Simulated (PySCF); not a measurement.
Static response to an electric field

Species: C₃H₆O₂.
Cartesian coordinates in Å at the PBE0-D3(BJ)/def2-SVP level; atoms count from 1:
```xyz
11
C3H6O2 angstrom
O     -0.7396    1.6035    0.4443
C      0.0163    0.4532    0.5927
C      1.2120    0.1911   -0.3383
O      0.7553   -1.1296   -0.6091
C     -0.4936   -0.8837    0.0283
H     -0.9859    1.6881   -0.4840
H      0.2856    0.3885    1.6575
H      1.1990    0.8417   -1.2368
H      2.2255    0.2121    0.0968
H     -0.7725   -1.6773    0.7420
H     -1.3245   -0.7494   -0.6941
```

Level: PBE0/def2-SVPD (PySCF), static field, nuclei fixed, core orbitals frozen in the response. The polarisability tensor in these axes (au):

```
x   46.29  0.92 -0.82
y    0.92 45.31 -0.90
z   -0.82 -0.90 40.63
```

Task: Give the principal values, the mean and the anisotropy Δα = √{½[(α1 − α2)² + (α2 − α3)² + (α1 − α3)²]}.

Result: Principal values 40.40, 44.79 and 47.05 au; mean 44.08 au = 6.53 Å³ = 7.27 × 10⁻⁴⁰ C²·m²/J; Δα = 5.86 au (13 % of the mean).

Task: What is the dipole moment, and where does it point?

Result: (-0.34, 0.46, -0.27) D, 0.64 D in size, pointing from the negative to the positive side. Measured along this direction, the outermost atoms are H10 and H9 at the negative end and H6 at the positive end.

Task: Refractivity n − 1 of an ideal gas of it at 273.15 K and 1 atm, from the electronic α?

Result: N = p/kT = 2.6868 × 10¹⁹ cm⁻³, so n − 1 = 2π × N × 6.53 × 10⁻²⁴ cm³ = 1103 × 10⁻⁶ at long wavelengths.

Task: Sum over states: ᾱ = Σ f/ω², ω in Eh. What share falls to these 10 lowest TDDFT singlets (eV, f)? 6.87, 0.0389; 7.05, 0.0014; 7.13, 0.0213; 7.55, 0.0144; 7.80, 0.0002; 7.83, 0.0172; 8.00, 0.0069; 8.19, 0.0044; 8.41, 0.0089; 8.53, 0.0059.

Result: They add up to 1.62 au, 3.7 % of the 44.08 au; the largest single term is 0.61 au, from the state at 6.87 eV. Terms in order: 0.61, 0.02, 0.31, 0.19, 0.00, 0.21, 0.08, 0.05, 0.09, 0.06 au. Higher excitations give the rest. The strengths listed sum to 0.119.

Task: Along which axes do the principal values lie, and how far do the nuclei extend along each?

Result: Largest value along (0.83, 0.53, -0.18), where the nuclei span 3.60 Å; middle along (-0.55, 0.83, -0.07), 3.29 Å; least along (0.11, 0.16, 0.98), 2.67 Å. The response follows the extents in order.

Task: Estimate the molar refractivity from the static electronic polarisability.

Result: Lorentz–Lorenz: R = (4π/3)N_A α = 2.5225 cm³/(mol·Å³) × 6.53 Å³ = 16.5 cm³/mol, in the limit of long wavelengths.

One conformer (not necessarily the lowest) at the PBE0-D3(BJ)/def2-SVP geometry, without solvent, vibrations or thermal averaging.

These values come from a run that also computed excited states and ΔSCF ions. Time: 43 s wall. Hardware: an x86-64 server with one thread, no GPU, shared host.
